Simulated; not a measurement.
# Reading a saddle point

A first-order saddle point of Si2H6S, closed shell, PBE0-D4/def2-TZVP, with one imaginary mode of 619i cm⁻¹:

```
9
angstrom
Si -1.0777 -0.5824 0.1252
S 1.1867 -1.6644 -0.0699
H -0.2307 -1.8894 -0.6286
H -1.0558 -0.6299 1.6297
Si -0.0926 1.4935 -0.3769
H 0.9168 -2.5808 0.8746
H 0.9125 1.9259 0.6327
H -1.1446 2.5428 -0.4877
H 0.5854 1.3847 -1.6991
```

Computed with an electronic-structure code (basis: def2-TZVPP and def2-QZVPP); correlated methods freeze the cores. Extrapolation: Hartree–Fock as exp(−7.88 √X), correlation as X^−2.97.

Problem. Which contacts change along the imaginary mode, and what lies on either side? (A judgement: the text doesn't fix the answer.)

Solution. Computed: The step is Si₂H₆S ([SiH3][SiH2][SH]) → Si₂H₄ ([SiH][SiH3]) + H₂S (still joined by a long Si–S bond), with the molecules in contact on both sides. Shortening one way: S2–H3; lengthening the same way: Si1–S2, Si1–H3.
| pair | one side (Å) | saddle (Å) | other side (Å) |
| --- | --- | --- | --- |
| S2–H3 | 3.01 | 1.54 | 1.35 |
| Si1–S2 | 2.14 | 2.52 | 2.38 |
| Si1–H3 | 1.49 | 1.73 | 2.97 |

Problem. Which side is lower, and how far does the saddle lie above each? (An estimate is asked for; the value comes from the calculation.)

Solution. By the calculation: The side with Si1–S2, Si1–H3 short is lower by 49.84 kcal/mol; the saddle lies 62.67 kcal/mol above it and 12.83 kcal/mol above the other (CCSD(T) at an estimated basis limit (MP2 extrapolated from triple and quadruple zeta, plus CCSD(T) − MP2 in triple zeta); electronic energies).

The T1 diagnostic stays at or below 0.017. The restricted Hartree–Fock reference is unstable towards an unrestricted one at one or more of these structures.

Losses and insertions of silylenes and their heavier kin drive the gas-phase chemistry of silicon and germanium vapour deposition.

Labels in which every atom is bracketed show which atoms are joined, not bond orders.

For scale, one of the runs: CCSD(T)/def2-TZVPP, 210 basis functions, launched by `dft run in.yaml --threads 2 --pin off --events-out ev --progress --plain --max-ram 4352MiB`. Hardware: 2 CPU threads of an Arm Neoverse V2, shared host. Wall time 43 s; peak host memory 2.5 GiB.
